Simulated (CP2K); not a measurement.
**CHF2N (SMILES N=C(F)F): a chain of runs**

Aim: a structure relaxation (singlet CHF2N, GFN0-xTB), then energy and gradient (triplet CHF2N, GFN0-xTB), then a structure relaxation (triplet CHF2N, GFN0-xTB), then energy and gradient (singlet CHF2N, GFN0-xTB) of CHF2N. 

The results are computed with CP2K 2026.2.

3 further runs of the same task are left out: 1 that didn't finish, 2 set aside as unsound or not needed.

### 1 The structure to begin with

CHF2N has 5 atoms, charge 0, and is taken as a singlet. SMILES: `N=C(F)F`. Geometry: relaxed at GFN2-xTB. The run starts from this shape.

Bond lengths: N1–C2 1.225 Å, C2–F3 1.306 Å, C2–F4 1.338 Å, N1–H5 1.010 Å. Angles: N1–C2–F3 123.5°, N1–C2–F4 128.7°, F3–C2–F4 107.8°, C2–N1–H5 117.9°.

### 2 A geometry optimisation at GFN0-xTB (run 1)

run.inp

```
&GLOBAL
   PROJECT run
   RUN_TYPE GEO_OPT
   PRINT_LEVEL LOW
&END

&FORCE_EVAL
   METHOD QS
   &DFT
      ! Quickstep
      &QS
         METHOD XTB
         EPS_DEFAULT 1.0E-10
         &XTB
            GFN_TYPE 0
            CHECK_ATOMIC_CHARGES F
         &END
      &END
      ! no periodic images
      &POISSON
         PERIODIC NONE
         POISSON_SOLVER ANALYTIC
      &END
      &SCF
         SCF_GUESS ATOMIC
         EPS_SCF 1.0E-07
         MAX_SCF 150
         ADDED_MOS 2
         &DIAGONALIZATION
            ALGORITHM STANDARD
         &END
         &MIXING
            METHOD DIRECT_P_MIXING
            ALPHA 0.4
         &END
         &SMEAR ON
            METHOD FERMI_DIRAC
            ELECTRONIC_TEMPERATURE [K] 300
         &END
      &END
      &PRINT
         &MOMENTS
            PERIODIC F
            REFERENCE COM
            MAX_MOMENT 1
         &END
         &MULLIKEN OFF
         &END
         &HIRSHFELD OFF
         &END
      &END
   &END
   &SUBSYS
      &CELL
         ABC 17.2 18.5 17.8
         PERIODIC NONE
      &END
      &COORD
         N      0.097160     0.958450     0.084410
         C      0.095300    -0.264940     0.155700
         F      0.707370    -0.932480     1.096540
         F     -0.493900    -1.148890    -0.657270
         H     -0.405920     1.387850    -0.679380
      &END
      &TOPOLOGY
         &CENTER_COORDINATES
         &END
      &END
   &END
&END

! ionic moves
&MOTION
   &GEO_OPT
      OPTIMIZER BFGS
      MAX_ITER 100
      MAX_FORCE 4.5E-04
      RMS_FORCE 3.0E-04
   &END
   ! extra output
   &PRINT
      &TRAJECTORY
         &EACH
            GEO_OPT 1
         &END
      &END
      &FORCES ON
         &EACH
            GEO_OPT 1
         &END
      &END
      &RESTART OFF
      &END
      &RESTART_HISTORY OFF
      &END
   &END
&END
```

Run with:

```sh
$ OMP_NUM_THREADS=1 cp2k.psmp -i run.inp > run.out 2>&1
```

The log of the run:

```text
CP2K| version string:                                       CP2K version 2026.2
[...]
 GLOBAL| Method name                                                        CP2K
[...]
 GLOBAL| Run type                                                        GEO_OPT
[...]
                             - Atoms:                                          5
[...]
                             - Spherical basis functions:                     18
[...]
 Number of electrons:                                                         24
[...]
 ENERGY| Total FORCE_EVAL ( QS ) energy [hartree]            -13.329155833383828
[...]
 OPT| Step number                                                              0
[...]
 OPT| Total energy [hartree]                                      -13.3291558334
[...]
 OPT| Step number                                                              6
[...]
 OPT| Total energy [hartree]                                      -13.3322322488
[...]
 OPT| Step number                                                              7
[...]
 OPT| Total energy [hartree]                                      -13.3322323072
[...]
 ***                    GEOMETRY OPTIMIZATION COMPLETED                      ***
[...]
  Fermi energy:                                                -0.27470015093380
[...]
 TB_DIPOLE| Moment [Debye]         -0.29497234      -2.43638260      -0.28741491
 TB_DIPOLE| Derivative [a.u.]       0.00000000       0.00000000       0.00000000
 ENERGY| Total FORCE_EVAL ( QS ) energy [hartree]            -13.332232307235925
[...]
```

Wall time 0.3 s (1 thread of Arm Neoverse V1, shared host).

Step by step:

```tsv
step	energy from the first frame kept (eV)	largest force (eV/Å)
1	0.0000	1.7014
2	-0.0220	0.2563
3	-0.0229	0.1043
4	-0.0232	0.0154
5	-0.0232	0.0117
6	-0.0232	0.0100
7	-0.0233	0.0058
8	-0.0233	0.0058
```

After the run. Bond lengths: N1–C2 1.262 Å, C2–F3 1.283 Å, C2–F4 1.292 Å, N1–H5 1.005 Å. Angles: N1–C2–F3 122.0°, N1–C2–F4 126.3°, F3–C2–F4 111.7°, C2–N1–H5 119.4°.

### 3 The triplet: energy and gradient at GFN0-xTB (run 2)

job.inp

```
&GLOBAL
 PROJECT job
 RUN_TYPE ENERGY_FORCE
 PRINT_LEVEL MEDIUM
&END GLOBAL

&FORCE_EVAL
 METHOD QUICKSTEP
 &DFT
  MULTIPLICITY 3
  UKS T
  ! Quickstep
  &QS
   METHOD XTB
   EPS_DEFAULT 1.0E-10
   &XTB
    GFN_TYPE 0
    CHECK_ATOMIC_CHARGES F
   &END XTB
  &END QS
  &POISSON
   PERIODIC NONE
   POISSON_SOLVER ANALYTIC
  &END POISSON
  &SCF
   SCF_GUESS ATOMIC
   EPS_SCF 1.0E-07
   MAX_SCF 150
   ADDED_MOS 4
   &DIAGONALIZATION
    ALGORITHM STANDARD
   &END DIAGONALIZATION
   &MIXING
    METHOD DIRECT_P_MIXING
    ALPHA 0.4
   &END MIXING
   &SMEAR ON
    METHOD FERMI_DIRAC
    ELECTRONIC_TEMPERATURE [K] 300
   &END SMEAR
  &END SCF
  ! extra output
  &PRINT
   &MOMENTS
    PERIODIC F
    REFERENCE COM
    MAX_MOMENT 1
   &END MOMENTS
   &MO ON
    ENERGIES T
    OCCUPATION_NUMBERS T
    NDIGITS 6
    &EACH
     QS_SCF 0
    &END EACH
    ADD_LAST NUMERIC
   &END MO
   &HIRSHFELD OFF
   &END HIRSHFELD
  &END PRINT
 &END DFT
 ! atoms, cell and kinds
 &SUBSYS
  ! box in angstrom
  &CELL
   ABC 17.2 18.5 17.8
   PERIODIC NONE
  &END CELL
  &COORD
   N      8.582863    10.085591     8.765807
   C      8.587999     8.826134     8.848976
   F      9.203352     8.208824     9.790793
   F      8.004575     8.004320     8.040518
   H      8.087546    10.527722     8.011006
  &END COORD
  &TOPOLOGY
   &CENTER_COORDINATES
   &END CENTER_COORDINATES
  &END TOPOLOGY
 &END SUBSYS
 ! extra output
 &PRINT
  &FORCES ON
  &END FORCES
 &END PRINT
&END FORCE_EVAL
```

Run with:

```sh
$ OMP_NUM_THREADS=1 cp2k.psmp -i job.inp -o job.out
```

The log of the run:

```text
CP2K| version string:                                       CP2K version 2026.2
[...]
 GLOBAL| Method name                                                        CP2K
[...]
 GLOBAL| Run type                                                   ENERGY_FORCE
[...]
                             - Atoms:                                          5
[...]
                             - Spherical basis functions:                     18
[...]
 Number of electrons:                                                         13
[...]
  Fermi energy:                                                -0.27470006650255
[...]
 TB_DIPOLE| Moment [Debye]         -0.29497286      -2.43637473      -0.28741940
 TB_DIPOLE| Derivative [a.u.]       0.00000000       0.00000000       0.00000000
[...]
 ENERGY| Total FORCE_EVAL ( QS ) energy [hartree]            -13.332232307172939
 FORCES| Atomic forces [hartree/bohr]
 FORCES|   Atom     x               y               z               |f|
 FORCES|      1 -1.84746656E-05  2.35091947E-05 -2.85439391E-05   4.13370532E-05
 FORCES|      2  6.06274905E-05 -2.66604932E-05  9.13438349E-05   1.12828058E-04
 FORCES|      3 -3.59887156E-05  3.87454105E-05 -5.55349562E-05   7.66845868E-05
 FORCES|      4 -2.17362975E-05 -2.13839502E-05 -3.08159695E-05   4.33516312E-05
 FORCES|      5  1.55721882E-05 -1.42101618E-05  2.35510300E-05   3.16081121E-05
 FORCES| Sum    -1.30104261E-17  1.52655666E-16 -4.94294547E-17
 FORCES| Total atomic force                                       1.60985386E-16
[...]
```

It took 0.26 s on 1 thread of Arm Neoverse V1, shared host.

### 4 The triplet: a structure relaxation at GFN0-xTB (run 3)

calc.inp

```
&GLOBAL
   PROJECT calc
   RUN_TYPE GEO_OPT
   PRINT_LEVEL LOW
&END GLOBAL

&MOTION
   &GEO_OPT
      OPTIMIZER BFGS
      MAX_ITER 100
      MAX_FORCE 4.5E-04
      RMS_FORCE 3.0E-04
   &END GEO_OPT
   &PRINT
      &TRAJECTORY
         &EACH
            GEO_OPT 1
         &END EACH
      &END TRAJECTORY
      &FORCES ON
         &EACH
            GEO_OPT 1
         &END EACH
      &END FORCES
      &RESTART OFF
      &END RESTART
      &RESTART_HISTORY OFF
      &END RESTART_HISTORY
   &END PRINT
&END MOTION

&FORCE_EVAL
   METHOD Quickstep
   &DFT
      CHARGE 0
      MULTIPLICITY 3
      UNRESTRICTED_KOHN_SHAM T
      &QS
         METHOD XTB
         EPS_DEFAULT 1.0E-10
         &XTB
            GFN_TYPE 0
            CHECK_ATOMIC_CHARGES F
         &END XTB
      &END QS
      &POISSON
         PERIODIC NONE
         POISSON_SOLVER ANALYTIC
      &END POISSON
      &SCF
         SCF_GUESS ATOMIC
         EPS_SCF 1.0E-07
         MAX_SCF 150
         ADDED_MOS 4
         &DIAGONALIZATION
            ALGORITHM STANDARD
         &END DIAGONALIZATION
         &MIXING
            METHOD DIRECT_P_MIXING
            ALPHA 0.4
         &END MIXING
         &SMEAR ON
            METHOD FERMI_DIRAC
            ELECTRONIC_TEMPERATURE [K] 300
         &END SMEAR
      &END SCF
      &PRINT
         &MOMENTS
            PERIODIC F
            REFERENCE COM
            MAX_MOMENT 1
         &END MOMENTS
         &MULLIKEN OFF
         &END MULLIKEN
         &HIRSHFELD OFF
         &END HIRSHFELD
      &END PRINT
   &END DFT
   &SUBSYS
      &CELL
         ABC [angstrom] 17.2 18.5 17.8
         PERIODIC NONE
      &END CELL
      &COORD
         N      8.582863    10.085591     8.765807
         C      8.587999     8.826134     8.848976
         F      9.203352     8.208824     9.790793
         F      8.004575     8.004320     8.040518
         H      8.087546    10.527722     8.011006
      &END COORD
      &TOPOLOGY
         &CENTER_COORDINATES
         &END CENTER_COORDINATES
      &END TOPOLOGY
   &END SUBSYS
&END FORCE_EVAL
```

Run with:

```sh
$ OMP_NUM_THREADS=1 cp2k.psmp -i calc.inp > calc.out 2>&1
```

The log of the run:

```text
CP2K| version string:                                       CP2K version 2026.2
[...]
 GLOBAL| Method name                                                        CP2K
[...]
 GLOBAL| Run type                                                        GEO_OPT
[...]
                             - Atoms:                                          5
[...]
                             - Spherical basis functions:                     18
[...]
 Number of electrons:                                                         13
[...]
 ENERGY| Total FORCE_EVAL ( QS ) energy [hartree]            -13.332232307172939
[...]
 OPT| Step number                                                              0
[...]
 OPT| Total energy [hartree]                                      -13.3322323072
[...]
 OPT| Step number                                                              1
[...]
 OPT| Total energy [hartree]                                      -13.3322323161
[...]
 ***                    GEOMETRY OPTIMIZATION COMPLETED                      ***
[...]
  Fermi energy:                                                -0.27317046354866
[...]
 TB_DIPOLE| Moment [Debye]         -0.29453538      -2.43662420      -0.28674725
 TB_DIPOLE| Derivative [a.u.]       0.00000000       0.00000000       0.00000000
 ENERGY| Total FORCE_EVAL ( QS ) energy [hartree]            -13.332232316072806
[...]
```

Run time: 0.28 s. Hardware: 1 thread of Arm Neoverse V1, shared host.

### 5 Energy and forces at GFN0-xTB (run 4)

qs.inp

```
&GLOBAL
 PROJECT qs
 RUN_TYPE ENERGY_FORCE
 PRINT_LEVEL MEDIUM
&END GLOBAL

&FORCE_EVAL
 METHOD QUICKSTEP
 &DFT
  &QS
   METHOD XTB
   EPS_DEFAULT 1.0E-10
   &XTB
    GFN_TYPE 0
    CHECK_ATOMIC_CHARGES F
   &END XTB
  &END QS
  ! isolated system
  &POISSON
   PERIODIC NONE
   POISSON_SOLVER ANALYTIC
  &END POISSON
  &SCF
   SCF_GUESS ATOMIC
   EPS_SCF 1.0E-07
   MAX_SCF 150
   ADDED_MOS 2
   &DIAGONALIZATION
    ALGORITHM STANDARD
   &END DIAGONALIZATION
   &MIXING
    METHOD DIRECT_P_MIXING
    ALPHA 0.4
   &END MIXING
   &SMEAR ON
    METHOD FERMI_DIRAC
    ELECTRONIC_TEMPERATURE [K] 300
   &END SMEAR
  &END SCF
  ! extra output
  &PRINT
   &MOMENTS
    PERIODIC F
    REFERENCE COM
    MAX_MOMENT 1
   &END MOMENTS
   &MO ON
    ENERGIES T
    OCCUPATION_NUMBERS T
    NDIGITS 6
    &EACH
     QS_SCF 0
    &END EACH
    ADD_LAST NUMERIC
   &END MO
   &HIRSHFELD OFF
   &END HIRSHFELD
  &END PRINT
 &END DFT
 &SUBSYS
  &CELL
   ABC 17.2 18.5 17.8
   PERIODIC NONE
  &END CELL
  &COORD
   N      8.578895    10.069568     8.764901
   C      8.584048     8.810106     8.848099
   F      9.199384     8.192826     9.789884
   F      8.000600     7.988307     8.039601
   H      8.083590    10.511680     8.010118
  &END COORD
  &TOPOLOGY
   &CENTER_COORDINATES
   &END CENTER_COORDINATES
  &END TOPOLOGY
 &END SUBSYS
 &PRINT
  &FORCES ON
  &END FORCES
 &END PRINT
&END FORCE_EVAL
```

Run with:

```sh
$ OMP_NUM_THREADS=1 cp2k.psmp qs.inp > qs.out
```

The log of the run:

```text
CP2K| version string:                                       CP2K version 2026.2
[...]
 GLOBAL| Method name                                                        CP2K
[...]
 GLOBAL| Run type                                                   ENERGY_FORCE
[...]
                             - Atoms:                                          5
[...]
                             - Spherical basis functions:                     18
[...]
 Number of electrons:                                                         24
[...]
  Fermi energy:                                                -0.27469954233458
[...]
 TB_DIPOLE| Moment [Debye]         -0.29453962      -2.43662097      -0.28675117
 TB_DIPOLE| Derivative [a.u.]       0.00000000       0.00000000       0.00000000
[...]
 ENERGY| Total FORCE_EVAL ( QS ) energy [hartree]            -13.332232316032337
 FORCES| Atomic forces [hartree/bohr]
 FORCES|   Atom     x               y               z               |f|
 FORCES|      1 -7.89796723E-06  1.17409594E-05 -1.20322590E-05   1.85742636E-05
 FORCES|      2  3.66485368E-05 -1.29135960E-05  5.44030432E-05   6.68548228E-05
 FORCES|      3 -2.04266341E-05  1.88069027E-05 -3.11644917E-05   4.17393401E-05
 FORCES|      4 -1.30374951E-05 -1.27625179E-05 -1.82776897E-05   2.58250282E-05
 FORCES|      5  4.71355961E-06 -4.87174813E-06  7.07139715E-06   9.79572517E-06
 FORCES| Sum     5.46454836E-17 -1.38811759E-17  3.81656105E-17
 FORCES| Total atomic force                                       6.80839904E-17
[...]
```

Wall time 0.26 s (1 thread of Arm Neoverse V1, shared host).

### 6 Results

```
                                                  quantity                                   value
                  run 1, GFN0-xTB: total energy at the end                            -13.33223 Eh
run 1, GFN0-xTB: dipole moment (from atomic charges alone)                                  2.47 D
                        run 1, GFN0-xTB: dispersion energy                            -1.92 kJ/mol
                              run 4, GFN0-xTB: HOMO energy                               -11.81 eV
                              run 4, GFN0-xTB: LUMO energy                                -6.58 eV
                            run 4, GFN0-xTB: HOMO–LUMO gap                                 5.23 eV
                 run 4, GFN0-xTB: largest force on an atom                              0.003 eV/Å
                                            triplet, run 2  no result (the spin typed was ignored)
                                            triplet, run 3  no result (the spin typed was ignored)
```

What this shows: The dipole (run 1, GFN0-xTB) comes from point charges on the atoms alone, without atomic dipoles, so it is partial. The optimisation (run 1, GFN0-xTB) took 7 steps and changed the energy by -0.084 eV. The dipole (run 4, GFN0-xTB) comes from point charges on the atoms alone, without atomic dipoles, so it is partial. 2 of the 4 runs ended normally but are set aside, since settings or state are in doubt.
